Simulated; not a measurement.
A run for the program: R-B3LYP/def2-TZVPPD on CH4O (SMILES CO) with ghost functions, monomers drawn apart or pushed together. Files ending in .json are basis or fitting sets from the Basis Set Exchange.

Input:
```yaml
crystal:
  periodic: [false, false, false]
  atoms:
    - {symbol: C, position_ang: [0.33598883, 0.00804669, 3.48194293]}
    - {symbol: O, position_ang: [-0.81570746, -0.06141726, 2.67070705]}
    - {symbol: H, position_ang: [0.99262558, -0.86363803, 3.35583986]}
    - {symbol: H, position_ang: [0.01015503, 0.03354400, 4.52273157]}
    - {symbol: H, position_ang: [0.92997938, 0.91261756, 3.29269537]}
    - {symbol: H, position_ang: [-0.53169350, -0.08394892, 1.73667833]}
basis:
  gaussian:
    orbitals: def2-TZVPPD.json
    ghost_atoms:
      - {symbol: N, position_ang: [0.02239654, -0.12360419, 0.07607623]}
      - {symbol: H, position_ang: [-0.34487830, -0.95889678, -0.36566199]}
      - {symbol: H, position_ang: [-0.35936962, 0.67723099, -0.41445862]}
      - {symbol: H, position_ang: [1.02652710, -0.11891398, -0.06257785]}
hamiltonian:
  xc: {name: B3LYP}
scf: {lower_state_search: off}
```

Program output:

```
WARN dft: RAYON_NUM_THREADS=1 ignored (pool sized by the plan → 1); use --threads N
Functional definition: B3LYP
these checks for a lower state are left out or cut short: stability, starts, cluster_reference, orbital_swaps, neighbouring_geometries, increment
integrals: 0.10 GiB planned
927 factors; their error is unknown
mean field: 1.07 GiB planned
mean field evaluation 1: about -3145.0745 eV, gradient 5.3e1 eV
mean field evaluation 2: about -3137.1921 eV, gradient 8.4e1 eV
mean field evaluation 4: about -3150.5199 eV, gradient 3.8e0 eV
mean field evaluation 8: about -3150.5380 eV, gradient 3.5e-2 eV
mean field evaluation 16: about -3150.5380 eV, gradient 4.0e-6 eV
mean field -3150.53796484 eV, -115.7801346966 hartree, gradient 4.0e-6 eV, S^2 0.000000; 0 other end points of the search recorded, 0 dependent functions left out
reference -3150.53818922 eV, -115.7801429423 hartree; 9, 9 occupied and 224, 224 virtual orbitals, 927 factors
Total energy: -3150.53818922 eV, -115.7801429423 hartree
Checks for a lower state left out: stability, starts, cluster_reference, orbital_swaps, neighbouring_geometries, increment
```

Self-consistency was reached.

Cost: about 3 core-seconds (a rough figure).
